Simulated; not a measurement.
Input file:

```yaml
crystal:
  periodic: [false, false, false]
  atoms:
    - {symbol: Ge, position_ang: [0.000000, -0.053534, 0.833272]}
    - {symbol: N, position_ang: [0.000000, 1.028587, -0.948282]}
    - {symbol: Si, position_ang: [0.000000, -0.447306, -1.644436]}
    - {symbol: H, position_ang: [0.000000, 2.028297, -1.053431]}
basis:
  gaussian: {orbitals: cc-pVDZ}
magnetization: {spin_polarized: false, initial_magnetization: 4}
correlation: {active_space: {ras: {orbitals: [5, 4, 35], electrons: 14, max_holes: 2, max_particles: 2}, fixed_orbitals: true}}
accuracy: high
```

```sh
$ dft run in.yaml --threads 1 --pin off --events-out ev --progress --plain --max-ram 2393MiB
```

(1) Roughly how long does this take on 1 thread of Arm Neoverse V1, shared host, and how much host memory?

```
1373 factors; integrals over basis functions are off by at most 4.4e-9 eV
mean field evaluation 1: about -65825.5154 eV, gradient 2.5e1 eV
mean field evaluation 2: about -65825.5316 eV, gradient 2.5e1 eV
mean field evaluation 4: about -65827.4617 eV, gradient 4.2e0 eV
mean field evaluation 8: about -65827.5864 eV, gradient 6.5e-1 eV
mean field evaluation 16: about -65827.7124 eV, gradient 3.2e-4 eV
mean field evaluation 32: about -65827.5208 eV, gradient 2.2e-8 eV
mean field evaluation 64: about -65825.8446 eV, gradient 1.2e-2 eV
mean field evaluation 96: about -65827.2582 eV, gradient 4.1e0 eV
mean field evaluation 128: about -65827.5075 eV, gradient 3.3e-1 eV
mean field evaluation 160: about -65826.7960 eV, gradient 2.3e-1 eV
mean field evaluation 192: about -65827.5127 eV, gradient 6.6e-1 eV
mean field evaluation 224: about -65827.5047 eV, gradient 4.3e-1 eV
mean field evaluation 256: about -65827.5646 eV, gradient 3.4e-1 eV
mean field -65827.71236347 eV, -2419.1238097315 hartree, gradient 9.9e-8 eV, S^2 6.000000; 14 other end points of the search recorded, 0 dependent functions left out
reference -65827.71236347 eV, -2419.1238097315 hartree; 29, 25 occupied and 35, 39 virtual orbitals, 1373 factors
state -65835.43715376 eV, -2419.4076905387 hartree
Total energy: -65835.43715376 eV, -2419.4076905387 hartree
```

## Answers

(1) 57 s wall and 0.22 GiB.
